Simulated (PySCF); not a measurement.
Match the calculated data to a structure.

All candidates are C2H3O2 (doublet state).

| technique | computed result |
| --- | --- |
| EPR couplings | largest isotropic hyperfine couplings (means over sets of like nuclei): 1H -41.8, 13C +35.8, 13C -22.8, 17O -21.6, 17O -18.5 MHz [unrestricted B3LYP/IGLO-III on C O, pcH-1 on H] |
| EPR g | 2.00473 [unrestricted B3LYP/IGLO-III on C O, pcH-1 on H, mean-field spin–orbit] |
| Dipole | 2.03 D [PBE0-D3(BJ)/def2-SVP] |
| Rotational structure | rotational constants A, B, C: 21.274, 7.182, 5.369 GHz [PBE0-D3(BJ)/def2-SVP] |

Electronic properties: PySCF, gas phase, density fitting. Levels stand in brackets. One conformer (not necessarily the lowest) at the PBE0-D3(BJ)/def2-SVP geometry, without solvent, vibrations or thermal averaging. The unpaired spin is shared among atoms: the largest Mulliken spin population is 0.57.

Question: Which candidate is it?
A. `[CH2]OC=O` [doublet state]
B. `CO[C]=O` [doublet state]
C. `O=C[CH]O` [doublet state]
D. `O=[C]CO` [doublet state]

Answer: C. It is `O=C[CH]O` [doublet state]. Numbering: `[O:1]=[CH:2][CH:3][OH:4]`. The optimised geometry has point group Cs and is an asymmetric top. The largest Mulliken spin population (0.57) sits on a carbon bonded to C, O and H [C3]. The couplings belong to: 1H -41.8 MHz, hydrogen on C3; 13C +35.8 MHz, carbon bonded to C, O and H [C3]; 13C -22.8 MHz, carbon bonded to C, O and H [C2]; 17O -21.6 MHz, oxygen bonded to C [O1]; 17O -18.5 MHz, oxygen bonded to C and H [O4].

The others, at the same levels:
- `CO[C]=O` [doublet state] fails: its computed isotropic g value is 2.00140 (against 2.00473), rotational constant A is 23.486 GHz (against 21.274 GHz) and dipole moment is 2.67 D (against 2.03 D).
- `[CH2]OC=O` [doublet state] fails: its computed isotropic g value is 2.00284 (against 2.00473), rotational constant A is 23.704 GHz (against 21.274 GHz) and dipole moment is 1.62 D (against 2.03 D).
- `O=[C]CO` [doublet state] fails: its computed isotropic g value is 2.00118 (against 2.00473), smallest rotational constant is 4.993 GHz (against 5.369 GHz) and dipole moment is 1.55 D (against 2.03 D).

Each candidate is one conformer, not necessarily the lowest. The conformers computed, where there is a choice (atom-mapped SMILES and torsion angles):
- `[O:1]=[CH:2][CH:3][OH:4]`: O1–C2–C3–O4 0°, H–O4–C3–C2 0°
- `[CH3:1][O:2][C:3]=[O:4]`: C1–O2–C3–O4 0°
- `[CH2:1][O:2][CH:3]=[O:4]`: C1–O2–C3–O4 0°
- `[O:1]=[C:2][CH2:3][OH:4]`: O1–C2–C3–O4 -14°, H–O4–C3–C2 44°

Time and hardware: 8 timed runs behind this (inputs of 7 atoms) took 7.5 to 18 s of wall time each (median 11 s), on one thread of Arm Neoverse V2 or Intel Xeon Platinum 8259CL (where recorded). Some hosts were shared, so the times are rough.
